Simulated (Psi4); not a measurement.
# B2PLYP/aug-cc-pVDZ (density fitting for correlation) run of C2H2O2 (glyoxal)

What is the energy change on altering one bond length of C2H2O2 (glyoxal) at B2PLYP/aug-cc-pVDZ (density fitting for correlation)? Input form: an ASE script.

Program for the calculation: Psi4 1.11.

1 further run of the same task is left out (set aside as unsound or not needed). Runs told in other sessions of the task aren't counted.

### 1 The structure to begin with

The species is C2H2O2 (6 atoms), meant as a singlet with charge 0. As SMILES, `O=CC=O`. The coordinates come from a PBE0-D4/def2-TZVP relaxation. This is one conformer, not always the lowest.

Bond lengths: O1–C2 1.197 Å, C2–C3 1.519 Å, C3–O4 1.197 Å, C2–H5 1.108 Å, C3–H6 1.108 Å. Angles: O1–C2–C3 121.5°, C2–C3–O4 121.5°, O1–C2–H5 123.7°, C3–C2–H5 114.8°, C2–C3–H6 114.8°, O4–C3–H6 123.7°.

### 2 A single-point energy at B2PLYP/aug-cc-pVDZ (density fitting for correlation)

File run.py:

```python
import numpy as np
from ase.calculators.psi4 import Psi4
from ase import Atoms

a = Atoms(['O', 'C', 'C', 'O', 'H', 'H'], positions=[
    [1.138970, -0.294510, -1.255700],
    [0.523200, 0.330160, -0.440590],
    [-0.523400, -0.330110, 0.440390],
    [-1.136970, 0.293940, 1.257630],
    [0.661710, 1.415330, -0.264310],
    [-0.663500, -1.414820, 0.262570],
])
calc = Psi4(atoms=a, method='b2plyp', basis='aug-cc-pVDZ', memory='2200MB', num_threads=1, charge=0, multiplicity=1, label='c2h2o2', reference='rks')
calc.psi4.set_options({'puream': True, 'e_convergence': 1e-09, 'd_convergence': 1e-08, 'scf_type': 'pk', 'dft_radial_points': 99, 'dft_spherical_points': 590, 'num_frozen_docc': 4})
a.calc = calc

print(f'energy: {a.get_potential_energy():.6f} eV')
```

Run with:

```sh
$ python run.py
```

c2h2o2.dat:

```text
[...]
  Running in c1 symmetry.
[...]
  Nuclear repulsion =  102.357929768459769
[...]
  Multiplicity = 1
[...]
  Nalpha       = 15
  Nbeta        = 15
[...]
    Number of basis functions: 110
[...]
   @RKS iter   1:  -227.32794261448095   -6.92652e-01   4.87888e-03 DIIS/ADIIS
[...]
   @RKS iter  11:  -227.44530321882451   -7.38964e-13   1.49758e-09 DIIS
[...]
    Orbital Energies [Eh]
    ---------------------
    Doubly Occupied:
       1A    -19.793304     2A    -19.793302     3A    -10.756908
       4A    -10.756531     5A     -1.255341     6A     -1.240725
       7A     -0.824873     8A     -0.701969     9A     -0.596822
      10A     -0.593731    11A     -0.553431    12A     -0.523123
      13A     -0.465724    14A     -0.419041    15A     -0.346255
[...]
  @RKS Final Energy:  -227.44530321882451
   => Energetics <=
    Nuclear Repulsion Energy =            102.3579297684597691
    One-Electron Energy =                -512.4796540937351210
    Two-Electron Energy =                 196.4114409622342237
    DFT Exchange-Correlation Energy =     -13.7350198557833689
    Empirical Dispersion Energy =           0.0000000000000000
    VV10 Nonlocal Energy =                  0.0000000000000000
    Total Energy =                       -227.4453032188245061
[...]
 Multipole Moments:
 ------------------------------------------------------------------------------------
     Multipole            Electronic (a.u.)      Nuclear  (a.u.)        Total (a.u.)
 ------------------------------------------------------------------------------------
 L = 1.  Multiply by 2.5417464519 to convert [e a0] to [Debye]
 Dipole X            :          0.0008276           -0.0025712           -0.0017436
 Dipole Y            :         -0.0002467            0.0007354            0.0004887
 Dipole Z            :          0.0008062           -0.0024899           -0.0016837
 Magnitude           :                                                    0.0024726
[...]
```

On the terminal:

```text
energy: -6194.968378 eV
```

Run time: 14 s. Hardware: 1 thread of Intel Xeon 6975P-C (Granite Rapids), shared host; peak memory 0.89 GiB.

### 3 The distorted shape

File c2h2o2.xyz:

```xyz
6
C2H2O2
O      0.972757    -1.596726    -1.467238
C      0.356987    -0.972056    -0.652128
C     -0.689613    -1.632326     0.228852
O     -1.303183    -1.008276     1.046092
H      0.661710     1.415330    -0.264310
H     -0.829713    -2.717036     0.051032
```

File run_ase.py:

```python
import numpy as np
from ase.calculators.psi4 import Psi4
from ase.io import read

a = read('c2h2o2.xyz')
calc = Psi4(atoms=a, method='b2plyp', basis='aug-cc-pVDZ', memory='2200MB', num_threads=1, charge=0, multiplicity=1, label='psi4-calc')
calc.psi4.set_options({'puream': True, 'e_convergence': 1e-09, 'd_convergence': 1e-08, 'scf_type': 'pk', 'dft_radial_points': 99, 'dft_spherical_points': 590, 'num_frozen_docc': 4})
a.calc = calc

print(f'energy: {a.get_potential_energy():.6f} eV')
```

Run with:

```sh
$ python run_ase.py
```

psi4-calc.dat:

```text
[...]
  Running in c1 symmetry.
[...]
  Nuclear repulsion =   99.108714759785570
[...]
  Multiplicity = 1
[...]
  Nalpha       = 15
  Nbeta        = 15
[...]
    Number of basis functions: 110
[...]
   @RKS iter   1:  -227.07820022367454   -7.09155e-01   5.34145e-03 ADIIS/DIIS
[...]
   @RKS iter  14:  -227.27200152515883   -6.48015e-12   4.11829e-09 DIIS
[...]
    Orbital Energies [Eh]
    ---------------------
    Doubly Occupied:
       1A    -19.849267     2A    -19.819599     3A    -10.814022
       4A    -10.794650     5A     -1.290627     6A     -1.268355
       7A     -0.844828     8A     -0.687342     9A     -0.628157
      10A     -0.599345    11A     -0.551816    12A     -0.520939
      13A     -0.494998    14A     -0.414543    15A     -0.291712
[...]
  @RKS Final Energy:  -227.27200152515883
   => Energetics <=
    Nuclear Repulsion Energy =             99.1087147597855704
    One-Electron Energy =                -505.2158988320802564
    Two-Electron Energy =                 192.4551224107185305
    DFT Exchange-Correlation Energy =     -13.6199398635826778
    Empirical Dispersion Energy =           0.0000000000000000
    VV10 Nonlocal Energy =                  0.0000000000000000
    Total Energy =                       -227.2720015251588279
[...]
 Multipole Moments:
 ------------------------------------------------------------------------------------
     Multipole            Electronic (a.u.)      Nuclear  (a.u.)        Total (a.u.)
 ------------------------------------------------------------------------------------
 L = 1.  Multiply by 2.5417464519 to convert [e a0] to [Debye]
 Dipole X            :         -0.3605641            0.1478060           -0.2127581
 Dipole Y            :         -2.1283611            1.1788842           -0.9494770
 Dipole Z            :         -0.2522687            0.1888940           -0.0633746
 Magnitude           :                                                    0.9750840
[...]
```

The script printed:

```text
energy: -6190.894000 eV
```

It took 16 s on 1 thread of Intel Xeon 6975P-C (Granite Rapids), shared host; peak memory 0.86 GiB.

### 4 What came out

Level: B2PLYP/aug-cc-pVDZ (density fitting for correlation), 4 core orbitals frozen.

| quantity | value |
| --- | --- |
| first shape: total energy | -227.66089 Eh |
| first shape: HOMO energy (SCF part's orbitals) | -9.42 eV |
| first shape: LUMO energy (SCF part's orbitals) | -1.58 eV |
| first shape: HOMO–LUMO gap (SCF part's orbitals) | 7.84 eV |
| distorted shape: total energy | -227.51116 Eh |
| distorted shape: HOMO energy (SCF part's orbitals) | -7.94 eV |
| distorted shape: LUMO energy (SCF part's orbitals) | -2.61 eV |
| distorted shape: HOMO–LUMO gap (SCF part's orbitals) | 5.33 eV |
| energy change with the C2–H5 bond stretched from 1.108 to 2.438 Å | 4.074 eV |

With the C2–H5 bond stretched from 1.108 to 2.438 Å the energy rises by 4.07 eV (393 kJ/mol). The first shape isn't relaxed at this level, so the change isn't measured from a minimum. A restricted reference can't describe the breaking bond well at this length.
